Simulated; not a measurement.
Isolated molecules relaxed with PBE0-D4/def2-TZVP; ΔE leaves out vibrations. CCSD(T)/CBS is the MP2 limit (def2-TZVPP, def2-QZVPP) plus CCSD(T) − MP2 in def2-TZVPP, frozen cores. This one scheme is used for every species. Functionals use def2-TZVPP. B3LYP here is the variant with VWN-RPA as its local correlation; programs differ in this. Each species was taken in one conformer, which may not be the lowest.

Consider the substitution at a C–C bond: `CCF` + `O=CO` → `O=COCF` + CH₄.

Question: Is it downhill or uphill in electronic energy at CCSD(T)/CBS, and by how much? (Best estimate.)

Answer: the program gave: Uphill: ΔE = +5.2 kcal/mol.

Question: What do these levels give: PBE-D4, r2SCAN-D4, ωB97X-V, r2SCAN, B3LYP, HF/def2-TZVPP, MP2/def2-TZVPP, CCSD/def2-TZVPP, CCSD(T)/def2-TZVPP, MP2/def2-QZVPP, SCS-MP2/def2-QZVPP, MP2/CBS(def2)? (Estimate.)

Answer: Computed: PBE-D4 4.9, r2SCAN-D4 4.1, ωB97X-V 4.4, r2SCAN 4.2, B3LYP 4.9, HF/def2-TZVPP 4.4, MP2/def2-TZVPP 4.9, CCSD/def2-TZVPP 4.8, CCSD(T)/def2-TZVPP 4.4, MP2/def2-QZVPP 5.4, SCS-MP2/def2-QZVPP 5.2, MP2/CBS(def2) 5.8 kcal/mol.

Largest T1 diagnostic among the species: 0.016.

Wall-clock times of runs on species here (5 to 8 atoms): PBE-D4/def2-TZVPP single point (4 runs), 0.3 to 1.8 s each; PBE0-D4/def2-TZVP vibrational analysis (3 runs), 1.7 to 51 s each. They ran on 2 threads of AMD EPYC or AMD EPYC 7R13 (where recorded). Some hosts were shared, so the times are rough. The program was a development build.
